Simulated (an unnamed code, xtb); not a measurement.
**Ligand exchange: BH(CH3)Cl + C2H6Si → BH(CH3)(SiH3) + C2H3Cl**

Species: BH(CH3)Cl, singlet; C2H6Si (vinylsilane) `C=C[SiH3]`, singlet; BH(CH3)(SiH3), singlet; C2H3Cl `C=CCl`, singlet. The partners trade Cl for SiH3: B–Cl and C–SiH3 bonds give way to B–SiH3 and C–Cl.

Shapes, held fixed at every level: PBE0-D4/def2-TZVP. Programs: unnamed code, xtb 6.7.1. The zero-point and thermal change to 298 K, harmonic and unscaled (PBE0-D4/def2-TZVP), is -3.4 kJ/mol.

**Question.** Estimate ΔH(298 K) of this reaction.

**Answer.** The highest level, CCSD(T)/CBS estimate, gives ΔH(298 K) = +174.9 kJ/mol; the levels span +126.5 to +191.8. The column of differences is taken from that level and isn't an error. No measured value is set beside it here. The CBS estimate extrapolates MP2 from def2-TZVPP and def2-QZVPP and adds CCSD(T) − MP2 in the triple-zeta set, cores frozen. Core time is wall time times threads, on shared x86 and Arm servers, and rough.

```
               level                    kind  ΔH(298 K) (kJ/mol)  less CCSD(T)/CBS estimate core time (sum over the molecules)
            GFN2-xTB          semi-empirical              +126.5                      -48.4                                  –
    SPW92/def2-TZVPP                     LDA              +159.3                      -15.6                              7.4 s
r2SCAN-D4/def2-TZVPP                meta-GGA              +169.5                       -5.4                               26 s
  wB97X-V/def2-TZVPP  range-separated hybrid              +169.5                       -5.4                               45 s
        MP2/def2-SVP     perturbation theory              +191.8                      +16.9                                  –
    CCSD(T)/def2-SVP   coupled cluster or CI              +183.9                       +9.0                               11 s
  CCSD(T)/def2-TZVPP   coupled cluster or CI              +175.3                       +0.4                              3 min
CCSD(T)/CBS estimate   coupled cluster or CI              +174.9                        0.0                            7.1 min
```

Timing: runs on 1 to 4 threads of various AMD EPYC, Arm Neoverse and Intel Xeon processors (where recorded). Among them: r2SCAN-D4/def2-TZVPP single point in the unnamed code (4 runs, 6 to 10 atoms), 0.9 to 5.5 s each on 2 to 4 threads; wB97X-V/def2-TZVPP single point in the unnamed code (4 runs, 6 to 10 atoms), 1.5 to 9 s each on 2 to 4 threads; PBE0-D4/def2-TZVP vibrational analysis in the unnamed code (4 runs, 6 to 10 atoms), 15 s to 1.8 min each on 2 to 4 threads. Each time covers all that its run computed. Some hosts were shared, so the times are rough. The unnamed code was a development build.
